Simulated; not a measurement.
Input file for the program: R-CCSD(T)/aug-cc-pVTZ on CHN (SMILES C#N).

Input:
```yaml
crystal:
  periodic: [false, false, false]
  atoms:
    - {symbol: C, position_ang: [0.60170557, 0.43741125, 3.08901584]}
    - {symbol: N, position_ang: [-0.36523691, -0.17752207, 3.11510102]}
    - {symbol: H, position_ang: [1.50155223, 1.00943705, 3.05390375]}
basis:
  gaussian:
    orbitals: aug-cc-pVTZ
magnetization: {spin_polarized: false}
correlation: {method: ccsd_t, electrons: outside_noble_gas}
scf: {lower_state_search: off}
```

The head of its log:

```
WARN dft: RAYON_NUM_THREADS=1 ignored (pool sized by the plan → 1); use --threads N
Functional definition: HF
these checks for a lower state are left out or cut short: stability, starts, cluster_reference, orbital_swaps, neighbouring_geometries, increment
integrals: 0.16 GiB planned
674 factors; integrals over basis functions are off by at most 1.1e-3 eV
mean field: 0.16 GiB planned
mean field evaluation 1: about -2526.2452 eV, gradient 2.9e1 eV
mean field evaluation 2: about -2526.2494 eV, gradient 2.9e1 eV
mean field evaluation 4: about -2528.1768 eV, gradient 2.9e0 eV
mean field evaluation 8: about -2528.2095 eV, gradient 1.5e-4 eV
mean field -2528.20945684 eV, -92.9099838570 hartree, gradient 2.4e-6 eV, S^2 0.000000; 0 other end points of the search recorded, 0 dependent functions left out
2 core orbitals not correlated
reference -2528.20945684 eV, -92.9099838570 hartree; 5, 5 occupied and 108, 108 virtual orbitals, 674 factors
```

### Question
What total energy does the run end on?

### Answer
-93.2807 hartree (reference determinant -92.9100, T1 diagnostic 0.014).
